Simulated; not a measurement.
The input, for the program:

```yaml
crystal:
  periodic: [false, false, false]
  atoms:
    - {symbol: Ge, position_ang: [-0.000036, -0.386509, 2.254376]}
    - {symbol: O, position_ang: [0.000152, -0.329705, 0.513955]}
    - {symbol: Ge, position_ang: [-0.000033, -0.440010, -1.280941]}
    - {symbol: H, position_ang: [-0.000084, 1.156224, -1.487390]}
basis:
  gaussian: {orbitals: cc-pVDZ}
magnetization: {spin_polarized: false, initial_magnetization: 3}
correlation: {method: mp2, electrons: outside_noble_gas}
scf: {lower_state_search: full}
```

```sh
$ dft run in.yaml --threads 1 --pin off --events-out ev --progress --plain --max-ram 2393MiB
```

Output:

```
829 factors; integrals over basis functions are off by at most 1.0e-3 eV
mean field evaluation 1: about -114993.0887 eV, gradient 3.4e1 eV
mean field evaluation 2: about -114993.0979 eV, gradient 3.4e1 eV
mean field evaluation 4: about -114996.2473 eV, gradient 4.8e0 eV
mean field evaluation 8: about -114996.4372 eV, gradient 2.5e-1 eV
mean field evaluation 16: about -114996.4198 eV, gradient 9.8e-2 eV
mean field evaluation 32: about -114993.2626 eV, gradient 3.2e0 eV
mean field evaluation 64: about -114996.4372 eV, gradient 2.6e-1 eV
mean field evaluation 96: about -114956.7530 eV, gradient 3.7e1 eV
mean field evaluation 128: about -114957.6927 eV, gradient 5.5e1 eV
mean field evaluation 160: about -114992.6987 eV, gradient 4.4e0 eV
mean field evaluation 192: about -114996.4237 eV, gradient 3.5e-1 eV
mean field -114996.43899979 eV, -4226.0411858562 hartree, gradient 2.6e-6 eV, S^2 3.750000; 11 other end points of the search recorded, 0 dependent functions left out
mean field evaluation 224: about -114996.6473 eV, gradient 1.8e-3 eV
mean field evaluation 256: about -114996.6007 eV, gradient 4.2e-1 eV
29 core orbitals not correlated: weight in the atoms' cores, before any rotation towards them, 0.993 or more for the frozen orbitals, at most 0.013 for the correlated occupied ones
reference -114996.43899979 eV, -4226.0411858562 hartree; 9, 6 occupied and 35, 38 virtual orbitals, 829 factors
second order -8.33689455 eV of doubles, -0.10213832 eV of singles
Total energy: -115004.87803266 eV, -4226.3513145941 hartree
```

Ran on 1 thread of Arm Neoverse V2, shared host: 20 s wall, 0.22 GiB peak host memory.
